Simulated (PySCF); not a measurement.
Gas-phase reaction: CH₃SiF₃ + CH₃SiH + C₄H₁₀ (n-butane) = 3 CH₂CHF + 2 SiH₄

Energies from PySCF, thermal terms from the rigid-rotor harmonic-oscillator model, ideal gas at 1 bar. S°(298 K) at PBE0/def2-TZVP differs from the NASA 1993 table for C₄H₁₀ (n-butane) (-9 J/mol/K); whether the harmonic model or the table's entry is off was not settled. † marks an energy on the PBE0/def2-TZVP geometry and frequencies; other levels use their own. MP2 and CCSD(T) freeze the core. All species are closed-shell singlets. CH₃SiH: computed as isolated molecules; such fragments, hydroxides, amides, oligomers or adducts are transient or little studied in the gas. MP2 isn't extrapolated to the basis-set limit; its ΔH°(298 K) is 788.4 kJ in def2-SVP and 856.1 kJ in def2-TZVPP. CCSD(T) isn't extrapolated to the basis-set limit. The harmonic model lacks anharmonicity and excited electronic states, which grow with temperature; levels with a mode under 35 cm⁻¹ are left out. Internal rotation in CH₃SiF₃, CH₃SiH, C₄H₁₀ (n-butane) is treated as a harmonic vibration of one conformer, which makes the entropy rough.

```
level               ΔE electronic, kJ  ΔH°(298 K), kJ  ΔS°(298 K), J/K  ΔG°(1400 K), kJ
------------------  -----------------  --------------  ---------------  ---------------
BLYP/def2-TZVP†                   753             692              289              296
CCSD(T)/def2-SVP†                 799             738              289              342
MP2/def2-TZVPP†                   917             856              289              460
PBE/def2-SVP                      761             701              285              311
ωB97M-V/def2-TZVP†                874             813              289              417
```
ΔH° is lowest at BLYP/def2-TZVP† and highest at MP2/def2-TZVPP†. No reference value is set beside these.
